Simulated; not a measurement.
We consider rock-salt VC, described by Hartree–Fock (PAW).

Input file:

Input:
```yaml
crystal:
  lattice:
    - [0.0, 2.0521052387, 2.0521052387]
    - [2.0521052387, 0.0, 2.0521052387]
    - [2.0521052387, 2.0521052387, 0.0]
  atoms:
    - { symbol: V, position: [0.0, 0.0, 0.0] }
    - { symbol: C, position: [0.5, 0.5, 0.5] }
basis:
  ecutwfc: 460
  ecutrho_ratio: 4
  xc_grid: 2
kpoints:
  mp_grid: { grid: [12, 12, 12] }
hamiltonian:
  xc: hf
  dispersion: none
  pseudopotentials: { kind: paw }
scf:
  occupations: { method: fermi_dirac, width: 0.05 }
  convergence: { dr2_threshold: 0.0000000002 }
output:
  forces: true
  stress: true
  eigenvalues: true
```

**Question.** How many irreducible k-points, plane waves at Γ does the program set up, and what pressure does the run end with?

**Answer.** 72 irreducible k-points, 387 plane waves at Γ; P = 0.37 GPa, so the cell is compressed on average and its volume would grow at this level.

Output (set-up and result lines):

```
WARN output.stress: scf.exx.energy_threshold = 1e-6 eV is looser than the 2e-8 eV advised for a stress under a hybrid functional (1e-8 eV for each atom of the …
Crystal: 2 atoms, lattice volume = 17.283 Å³
Basis set: ecut = 460 eV, 387 PW (Γ), exchange–correlation on 48×48×48 points (8 copies of the dense FFT grid, shifted against one another)
Bands: 13, of which v1, the nominal top of the filled ones, is band 9 counted from 1 (8 counted from 0)
Symmetry: 48 space group operations
Space group: Fm-3m (ITA 225), of the structure as read, at distance tolerance 2.6e-5 Å
k-points: 72 of 1728
Functional: x = pbe(κ = 0.804, μ = 0.2195149727645171), c = none, warm-up for x = 0 pbe(κ = 0.804, μ = 0.2195149727645171) + 1 exact, c = none
SCF iter   1: F=—  HF=-3130.003132 eV  |F-HF|=—  |Δ(HF+E_count)|=         —  Δρ=2.44e-2  dr2=1.10e-1
SCF iter   2: F=—  HF=-3129.991694 eV  |F-HF|=—  |Δ(HF+E_count)|=   1.14e-2  Δρ=1.70e-2  dr2=5.53e-2
  ...
SCF 1 converged in 7 iterations: F = -3129.981949 eV  dr2 = 7.03e-11
Crystal: 2 atoms, lattice volume = 17.283 Å³
Initial density: handed on by an earlier stage of this run
Functional: x = 0 pbe(κ = 0.804, μ = 0.2195149727645171) + 1 exact, c = none
SCF 2 converged in 8 iterations: F = -3125.988369 eV  dr2 = 6.92e-11
Crystal: 2 atoms, lattice volume = 17.283 Å³
SCF 3 converged in 7 iterations: F = -3126.401091 eV  dr2 = 1.97e-11
Crystal: 2 atoms, lattice volume = 17.283 Å³
SCF 4 converged in 6 iterations: F = -3126.462128 eV  dr2 = 6.05e-12
Crystal: 2 atoms, lattice volume = 17.283 Å³
SCF 5 converged in 6 iterations: F = -3126.476013 eV  dr2 = 1.34e-12
Crystal: 2 atoms, lattice volume = 17.283 Å³
SCF 6 converged in 6 iterations: F = -3126.478327 eV  dr2 = 1.30e-11
Crystal: 2 atoms, lattice volume = 17.283 Å³
Crystal: 2 atoms, lattice volume = 17.283 Å³
Crystal: 2 atoms, lattice volume = 17.283 Å³
SCF iter   4: F=—  HF=-3126.479099 eV  |F-HF|=—  |Δ(HF+E_count)|=  4.50e-11  Δρ=1.31e-6  dr2=4.32e-10
SCF iter   5: F=-3126.479099 eV  HF=-3126.479099 eV  |F-HF|=7.82e-11  |Δ(HF+E_count)|=  3.27e-10  Δρ=7.14e-7  dr2=1.38e-10
SCF 9 converged in 5 iterations: F = -3126.479099 eV  dr2 = 1.38e-10
Free energy (F): -3126.479099 eV
Internal energy: -3126.478139 eV  (E = F + TS)
E sigma→0 (E₀):  -3126.478619 eV
Fermi energy:    20.991604 eV
--- Forces (eV/Å), atoms counted from 1 ---
  atom   1  V     -0.00000000     0.00000000     0.00000000
  atom   2  C      0.00000000    -0.00000000     0.00000000
--- Stress (GPa, compression-positive) ---
        0.373683      -0.000000       0.000000
        0.000000       0.373683      -0.000000
        0.000000       0.000000       0.373683
  P = ⅓ Tr σ = 0.3737 GPa (3.737 kbar)
```

The PAW data were made under PBE.

Note: the run has no spin polarisation, so it can have missed a magnetic state.

Cost on a shared machine: around 4 core-minutes (rough).
